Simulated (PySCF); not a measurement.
The vertical singlet excitations below were computed for one of the candidates. Computed with TDDFT wB97X-D/def2-SVPD, vertical, gas phase, core orbitals frozen in the response (PySCF 2.14.0, density-fitted response routines). Geometries: PBE0-D3(BJ)/def2-SVP, one conformer each.

```csv
state,E (eV),f,"main configurations (H = HOMO, L = LUMO)"
S1,3.91,0.0004,H→L (94%)
S2,6.09,0.332,H-1→L (96%)
S3,7.12,0.0000,"H-3→L (68%), H→L+2 (22%)"
S4,7.56,0.0005,"H→L+2 (65%), H-3→L (25%)"
S5,7.75,0.049,H-2→L (87%)
S6,7.95,0.044,"H→L+1 (55%), H→L+4 (23%), H-2→L (10%)"
S7,8.15,0.013,"H-4→L (65%), H-1→L+1 (22%)"
S8,8.17,0.014,"H-1→L+1 (71%), H-4→L (20%)"
S9,8.47,0.078,"H-1→L+2 (73%), H→L+3 (15%)"
S10,8.72,0.123,"H→L+3 (60%), H-1→L+2 (16%), H→L+1 (11%)"
```

Question: Which structure fits? All have the formula C4H5FO.
A. `C1=COC[C@@H]1F`
B. `C=C(C=O)CF`
C. `O[C@H]1CC=C1F`

Answer: B. Its S1, at 3.91 eV, is the lowest among the candidates; the nearest of the others has S1 at 6.37 eV. S1 is HOMO→LUMO (94%). Löwdin shares by element: HOMO oxygen 60%, carbon 25% or more, hydrogen 9% or more; LUMO carbon 66% or more, oxygen 23%. At the same level the other candidates give, for their lowest levels:
- `O[C@H]1CC=C1F`: 6.98 eV (f 0.134); 7.04 eV (f 0.010); 7.47 eV (f 0.056); 7.81 eV (f 0.002); 7.86 eV (f 0.007); T1 4.46 eV; HOMO -9.23, LUMO 1.83 eV
- `F[C@@H]1C=COC1`: 6.37 eV (f 0.172); 6.90 eV (f 0.035); 7.82 eV (f 0.003); 8.04 eV (f 0.011); 8.22 eV (f 0.012); T1 4.18 eV; HOMO -8.82, LUMO 1.84 eV

Shape of the structure used: `[CH2:1]=[C:2]([CH:3]=[O:4])[CH2:5][F:6]`: C1–C2–C3–O4 180°, C1–C2–C5–F6 0°.
Triplets come from the Tamm–Dancoff approximation.

Time and hardware: 3 timed runs behind this (TDDFT wB97X-D/def2-SVPD; inputs of 11 atoms) took 37 to 81 s of wall time each, on one thread of Arm Neoverse V1 (where recorded). Some hosts were shared, so the times are rough.
